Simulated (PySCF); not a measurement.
Isomers of C3H6O3, mass 90.032 u with the commonest isotopes. Computed with PySCF 2.14.0, PBE0-D3(BJ)/def2-SVP geometry optimisation, gas phase. One conformer each, none proved a minimum here; rigid rotors.

**Question.** Order these by rotational constant A, largest first.
A. `[CH2:1]1[O:2][CH2:3][O:4][CH2:5][O:6]1` with O6–C1–O2–C3 -57°, C1–O2–C3–O4 57°, O2–C3–O4–C5 -57°, C3–O4–C5–O6 57°
B. `[CH3:1][O:2][CH2:3][C:4](=[O:5])[OH:6]` with C1–O2–C3–C4 -75°, O2–C3–C4–O5 4°, C3–C4–O6–H 180°
C. `[CH3:1][O:2][C:3](=[O:4])[O:5][CH3:6]` with C1–O2–C3–O4 0°, O2–C3–O5–C6 180°

**Answer.** C (10549 MHz), B (7828 MHz), A (5362 MHz).

**Question.** Order these by radius of gyration √(Σ m r²/M), largest first.
A. `[CH2:1]1[O:2][CH2:3][O:4][CH2:5][O:6]1` with O6–C1–O2–C3 -57°, C1–O2–C3–O4 57°, O2–C3–O4–C5 -57°, C3–O4–C5–O6 57°
B. `[CH3:1][O:2][C:3](=[O:4])[O:5][CH3:6]` with C1–O2–C3–O4 0°, O2–C3–O5–C6 180°
C. `[CH3:1][O:2][CH2:3][C:4](=[O:5])[OH:6]` with C1–O2–C3–C4 -75°, O2–C3–C4–O5 4°, C3–C4–O6–H 180°

**Answer.** C (1.707 Å), B (1.688 Å), A (1.410 Å).

**Question.** Order these by out-of-plane moment Σ m c² = (Ia + Ib − Ic)/2, smallest first.
A. `[CH3:1][O:2][C:3](=[O:4])[O:5][CH3:6]` with C1–O2–C3–O4 0°, O2–C3–O5–C6 180°
B. `[CH3:1][O:2][CH2:3][C:4](=[O:5])[OH:6]` with C1–O2–C3–C4 -75°, O2–C3–C4–O5 4°, C3–C4–O6–H 180° (methoxyacetic acid)
C. `[CH2:1]1[O:2][CH2:3][O:4][CH2:5][O:6]1` with O6–C1–O2–C3 -57°, C1–O2–C3–O4 57°, O2–C3–O4–C5 -57°, C3–O4–C5–O6 57° (1,3,5-trioxane)

**Answer.** A (3.21 u·Å²), C (9.42 u·Å²), B (13.04 u·Å²).

```
   SMILES  point group  Ia (u·Å²)  Ib (u·Å²)  Ic (u·Å²)      κ  μa (D)  μb (D)  μc (D)
COC(=O)OC            –      47.91     211.77     253.25  -0.91    0.01    0.32    0.00
 C1OCOCO1          C3v      94.25      94.28     169.69   1.00    0.00    0.00    1.91
COCC(=O)O           C1      64.56     210.85     249.34  -0.87    0.91    1.01    1.46
```

Time and hardware: 3 timed runs behind this (PBE0-D3(BJ)/def2-SVP geometry optimisation; inputs of 12 atoms) took 17 to 42 s of wall time each, on one thread of Intel Xeon Platinum 8488C (where recorded). Some hosts were shared, so the times are rough.
